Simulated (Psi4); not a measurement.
# H3O+ (oxonium): a chain of runs, part 2 of 2

Psi4 1.11.

### 3 Vibrational wavenumbers at B3LYP-D3(BJ)/6-31G(d,p) (density fitting, Cartesian functions) (run 2)

h3o.sdf reads:

```

     RDKit          3D

  4  3  0  0  0  0  0  0  0  0999 V2000
    0.1923   -0.0599   -0.0558 O   0  0  0  0  0  0  0  0  0  0  0  0
    0.2359    0.9189    0.0106 H   0  0  0  0  0  0  0  0  0  0  0  0
   -0.3956   -0.3751   -0.7764 H   0  0  0  0  0  0  0  0  0  0  0  0
    0.0235   -0.5011    0.8051 H   0  0  0  0  0  0  0  0  0  0  0  0
  2  1  1  0
  3  1  1  0
  4  1  1  0
M  CHG  1   1   1
M  END
$$$$
```

job.py reads:

```python
import psi4
from rdkit import Chem

psi4.set_memory('1600 MB')
psi4.set_num_threads(1)
psi4.core.set_output_file('psi4.out', False)

rd = Chem.SDMolSupplier('h3o.sdf', removeHs=False, sanitize=False)[0]
xyz = rd.GetConformer().GetPositions()
atoms = '\n'.join(f'{a.GetSymbol()} {x:.4f} {y:.4f} {z:.4f}' for a, (x, y, z) in zip(rd.GetAtoms(), xyz))
geom = psi4.geometry('1 1\n' + atoms + '')

psi4.set_options({
    'reference': 'rks',
    't': 298.15,
    'rotational_symmetry_number': 3,
})

energy_value = psi4.frequencies("b3lyp-d3bj2b/6-31G**", molecule=geom)
print(f'b3lyp-d3bj2b/6-31G** energy: {energy_value:.10f} Eh')
for k, v in sorted(psi4.core.scalar_variables().items()):
    print(f'{k:45s} {v:18.10f}')
```

Command:

```bash
$ python job.py
```

psi4.out, cut to the lines that bear on the results:

```text
[...]
  Running in c1 symmetry.
[...]
  Nuclear repulsion =   13.900662397000644
[...]
  Multiplicity = 1
[...]
  Nalpha       = 5
  Nbeta        = 5
[...]
    Number of basis functions: 30
[...]
   @DF-RKS iter   1:   -76.65156371008993    2.09763e-01   1.35733e-02 DIIS/ADIIS
[...]
   @DF-RKS iter   7:   -76.70669993343509   -3.18323e-12   6.06225e-09 DIIS
[...]
    Orbital Energies [Eh]
    ---------------------
    Doubly Occupied:
       1A    -19.590962     2A     -1.450930     3A     -0.939389
       4A     -0.939289     5A     -0.738567
[...]
  @DF-RKS Final Energy:   -76.70669993343509
   => Energetics <=
    Nuclear Repulsion Energy =             13.9149148649873933
    One-Electron Energy =                -128.4628342125975564
    Two-Electron Energy =                  45.4500286310131543
    DFT Exchange-Correlation Energy =      -7.6077465014739705
    Empirical Dispersion Energy =          -0.0010627153641165
    VV10 Nonlocal Energy =                  0.0000000000000000
    Total Energy =                        -76.7066999334350896
[...]
  -Total Gradient:
     Atom            X                  Y                   Z
    ------   -----------------  -----------------  -----------------
       1       -0.000755863299    -0.000920845402     0.000349289051
       2       -0.000013173828     0.000058571533    -0.000018536818
       3        0.000664144832     0.000302301305     0.001055000827
       4        0.000106350677     0.000552720486    -0.001387582909
[...]
  ==> Harmonic Vibrational Analysis <==
[...]
  Freq [cm^-1]                 785.9893           1668.9097           1669.0828
[...]
  IR activ [km/mol]            548.6977            121.8203            121.8270
[...]
  Freq [cm^-1]                3582.2971           3700.8769           3701.3114
[...]
  IR activ [km/mol]            40.3064             503.8789            503.9001
[...]
  Total E_0, Enthalpy at 0 [K]                                                          -76.67228487 [Eh]
[...]
  Total H, Enthalpy at  298.15 [K]                                                      -76.66842076 [Eh]
[...]
  Total G, Gibbs energy at  298.15 [K]                                                  -76.69039443 [Eh]
[...]
```

On the terminal:

```text
b3lyp-d3bj2b/6-31G** energy: -76.7067044952 Eh
B3LYP-D3(BJ) DISPERSION CORRECTION ENERGY          -0.0010626909
CURRENT ENERGY                                    -76.7067044952
CURRENT REFERENCE ENERGY                          -76.7067044952
DD SOLVATION ENERGY                                 0.0000000000
DFT FUNCTIONAL TOTAL ENERGY                       -76.7056418043
DFT TOTAL ENERGY                                  -76.7067044952
DFT VV10 ENERGY                                     0.0000000000
DFT XC ENERGY                                      -7.6067650993
DISPERSION CORRECTION ENERGY                       -0.0010626909
ENTHALPY                                          -76.6684207577
ENTHALPY CORRECTION                                 0.0382837375
FINDIF NUMBER                                      19.0000000000
GIBBS FREE ENERGY                                 -76.6903944320
GIBBS FREE ENERGY CORRECTION                        0.0163100633
GRID ELECTRONS ALPHA                                5.0000010909
GRID ELECTRONS BETA                                 5.0000010909
GRID ELECTRONS TOTAL                               10.0000021817
NUCLEAR REPULSION ENERGY                           13.9006623970
ONE-ELECTRON ENERGY                              -128.4399247496
PCM POLARIZATION ENERGY                             0.0000000000
PE ENERGY                                           0.0000000000
SCF ITERATION ENERGY                              -76.7067044952
SCF ITERATIONS                                      7.0000000000
SCF TOTAL ENERGY                                  -76.7067044952
THERMAL ENERGY                                    -76.6693649423
THERMAL ENERGY CORRECTION                           0.0373395530
TWO-ELECTRON ENERGY                                45.4403856477
ZERO K ENTHALPY                                   -76.6722848747
ZPVE                                                0.0344196205
```

Run time: 26 s. Hardware: 1 thread of Intel Xeon Platinum 8488C (Sapphire Rapids), shared host; peak memory 0.34 GiB.

### 4 The energy at CCSD(T)/cc-pVDZ (run 3)

h3o.xyz reads:

```xyz
4
H3O
O      0.192275    -0.059864    -0.055788
H      0.235905     0.918863     0.010580
H     -0.395583    -0.375114    -0.776383
H      0.023545    -0.501069     0.805070
```

h3o.py reads:

```python
import psi4

psi4.set_memory('1600 MB')
psi4.set_num_threads(1)
psi4.set_output_file('psi4.out', False)

with open('h3o.xyz') as f:
    atoms = ''.join(f.readlines()[2:])
geom = psi4.geometry('1 1\n' + atoms + 'symmetry c1')

options = {'basis': 'cc-pVDZ', 'reference': 'rhf', 'scf_type': 'pk', 'freeze_core': True}
psi4.set_options(options)

energy_value, wavefunction = psi4.energy('ccsd(t)', return_wfn=True)
print(f'total energy {energy_value:.8f} hartree = {energy_value * 27.211386:.5f} eV')
for k, v in sorted(psi4.core.scalar_variables().items()):
    print(f'{k:45s} {v:18.10f}')
```

Command:

```bash
$ python h3o.py
```

psi4.out, cut to the lines that bear on the results:

```text
[...]
  Running in c1 symmetry.
[...]
  Nuclear repulsion =   13.901275796420064
[...]
  Multiplicity = 1
[...]
  Nalpha       = 5
  Nbeta        = 5
[...]
    Number of basis functions: 29
[...]
   @RHF iter   1:   -76.27578726213616    5.77476e-02   8.79030e-03 DIIS/ADIIS
[...]
   @RHF iter   9:   -76.31112024371976   -5.11591e-13   2.88631e-09 DIIS
[...]
    Orbital Energies [Eh]
    ---------------------
    Doubly Occupied:
       1A    -21.006488     2A     -1.795875     3A     -1.131087
       4A     -1.131080     5A     -0.946951
[...]
  @RHF Final Energy:   -76.31112024371976
   => Energetics <=
    Nuclear Repulsion Energy =             13.9012757964200642
    One-Electron Energy =                -128.4018312735310587
    Two-Electron Energy =                  38.1894352333912437
    Total Energy =                        -76.3111202437197562
[...]
 Multipole Moments:
 ------------------------------------------------------------------------------------
     Multipole            Electronic (a.u.)      Nuclear  (a.u.)        Total (a.u.)
 ------------------------------------------------------------------------------------
 L = 1.  Multiply by 2.5417464519 to convert [e a0] to [Debye]
 Dipole X            :         -0.0245461           -0.5619388           -0.5864848
 Dipole Y            :          0.0076497            0.1751902            0.1828399
 Dipole Z            :          0.0071171            0.1628623            0.1699794
 Magnitude           :                                                    0.6374072
[...]
      * MP2 total energy                      =  -76.514422144894198
[...]
      * CCSD total energy                     =  -76.525579200881225
[...]
      * CCSD(T) total energy                  =  -76.528754549217865
```

On the terminal:

```text
total energy -76.52875455 hartree = -2082.45348 eV
(T) CORRECTION ENERGY                              -0.0031753483
CC D1 DIAGNOSTIC                                    0.0094562215
CC D2 DIAGNOSTIC                                    0.1184546283
CC NEW D1 DIAGNOSTIC                                0.0094562215
CC T1 DIAGNOSTIC                                    0.0060190414
CCSD CORRELATION ENERGY                            -0.2144589572
CCSD DOUBLES ENERGY                                -0.2144589572
CCSD ITERATIONS                                    10.0000000000
CCSD OPPOSITE-SPIN CORRELATION ENERGY              -0.1699007583
CCSD SAME-SPIN CORRELATION ENERGY                  -0.0445581988
CCSD SINGLES ENERGY                                 0.0000000000
CCSD TOTAL ENERGY                                 -76.5255792009
CCSD(T) CORRELATION ENERGY                         -0.2176343055
CCSD(T) TOTAL ENERGY                              -76.5287545492
CURRENT CORRELATION ENERGY                         -0.2176343055
CURRENT ENERGY                                    -76.5287545492
CURRENT REFERENCE ENERGY                          -76.3111202437
DD SOLVATION ENERGY                                 0.0000000000
HF KINETIC ENERGY                                  76.1581570769
HF POTENTIAL ENERGY                              -152.4692773206
HF TOTAL ENERGY                                   -76.3111202437
HF VIRIAL RATIO                                     2.0020084935
MP2 CORRELATION ENERGY                             -0.2033019012
MP2 DOUBLES ENERGY                                 -0.2033019012
MP2 OPPOSITE-SPIN CORRELATION ENERGY               -0.1536845635
MP2 SAME-SPIN CORRELATION ENERGY                   -0.0496173377
MP2 SINGLES ENERGY                                 -0.0000000000
MP2 TOTAL ENERGY                                  -76.5144221449
NUCLEAR REPULSION ENERGY                           13.9012757964
ONE-ELECTRON ENERGY                              -128.4018312735
PCM POLARIZATION ENERGY                             0.0000000000
PE ENERGY                                           0.0000000000
SCF ITERATION ENERGY                              -76.3111202437
SCF ITERATIONS                                      9.0000000000
SCF TOTAL ENERGY                                  -76.3111202437
TWO-ELECTRON ENERGY                                38.1894352334
```

Run time: 3.9 s. Hardware: 1 thread of Intel Xeon Platinum 8488C (Sapphire Rapids), shared host; peak memory 0.21 GiB.

### 5 Summary of results

What follows sums up all 2 parts.

| quantity | value |
| --- | --- |
| run 1, B3LYP-D3(BJ)/6-31G**: total energy at the end | -76.70670 Eh |
| run 1, B3LYP-D3(BJ)/6-31G**: HOMO energy | -20.09 eV |
| run 1, B3LYP-D3(BJ)/6-31G**: LUMO energy | -7.20 eV |
| run 1, B3LYP-D3(BJ)/6-31G**: HOMO–LUMO gap | 12.89 eV |
| run 1, B3LYP-D3(BJ)/6-31G**: dispersion energy | -2.79 kJ/mol |
| run 2, B3LYP-D3(BJ)/6-31G**: lowest harmonic wavenumber | 786 cm⁻¹ |
| run 2, B3LYP-D3(BJ)/6-31G**: highest harmonic wavenumber | 3701 cm⁻¹ |
| run 2, B3LYP-D3(BJ)/6-31G**: zero-point energy | 90.4 kJ/mol |
| run 2, B3LYP-D3(BJ)/6-31G**: ideal-gas entropy at 298.15 K (symmetry number 3 as used) | 46.2 cal/(mol K) |
| run 3, CCSD(T)/cc-pVDZ: total energy | -76.52875 Eh |
| run 3, CCSD(T)/cc-pVDZ: HOMO energy (Hartree–Fock orbitals) | -25.77 eV |
| run 3, CCSD(T)/cc-pVDZ: LUMO energy (Hartree–Fock orbitals) | -3.44 eV |
| run 3, CCSD(T)/cc-pVDZ: HOMO–LUMO gap (Hartree–Fock orbitals) | 22.33 eV |
| run 3, CCSD(T)/cc-pVDZ: correlation energy (1 core orbital frozen) | -217.6 mEh |
| run 3, CCSD(T)/cc-pVDZ: (T) correction | -3.18 mEh |
| run 3, CCSD(T)/cc-pVDZ: T1 diagnostic | 0.006 |

In words: The optimisation (run 1, B3LYP-D3(BJ)/6-31G**) took 4 steps and changed the energy by -0.002 eV. All 6 modes (run 2, B3LYP-D3(BJ)/6-31G**) are real, so the shape is a minimum at this level. The triples (run 3, CCSD(T)/cc-pVDZ) make up 1.5 % of the correlation energy.
